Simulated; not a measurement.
The input, for the program:

```yaml
crystal:
  periodic: [false, false, false]
  atoms:
    - {symbol: Al, position_ang: [0.050000, 0.000000, 3.803000]}
    - {symbol: Al, position_ang: [0.000000, 0.000000, 3.753000]}
basis:
  gaussian: {orbitals: def2-SVP}
correlation: {active_space: {ras: {orbitals: [3, 0, 23], electrons: 6, max_holes: 3, max_particles: 3}, fixed_orbitals: true}}
accuracy: high
```

```sh
$ dft run in.yaml --threads 1 --pin off --events-out ev --progress --plain --max-ram 2393MiB
```

Question: What does the program do with this input?

Answer: Converged. The input was made wrong on purpose (atoms on top of each other), so the run isn't a sound calculation of what was asked.
```
387 factors; integrals over basis functions are off by at most 3.7e-9 eV
mean field evaluation 1: about 10529.5611 eV, gradient 5.1e2 eV
mean field evaluation 2: about 10528.3456 eV, gradient 5.1e2 eV
mean field evaluation 4: about 10281.5496 eV, gradient 2.3e1 eV
mean field evaluation 8: about 10280.2179 eV, gradient 1.2e-1 eV
mean field 10280.21786813 eV, 377.7910384717 hartree, gradient 2.9e-8 eV, S^2 0.000000; 0 other end points of the search recorded, 0 dependent functions left out
reference 10280.21786813 eV, 377.7910384717 hartree; 13, 13 occupied and 23, 23 virtual orbitals, 387 factors
state 10278.25918274 eV, 377.7190581114 hartree
WARN: the results are in doubt because the space or a class takes a part of the degenerate orbitals at -22.7937 eV
Total energy: 10278.25918274 eV, 377.7190581114 hartree
In doubt: the space or a class takes a part of the degenerate orbitals at -22.7937 eV
```

Cost: the run behind this (2 atoms in its input) took 1.3 s of wall time on one thread of Arm Neoverse V1. The host was shared, and the program was a development build.
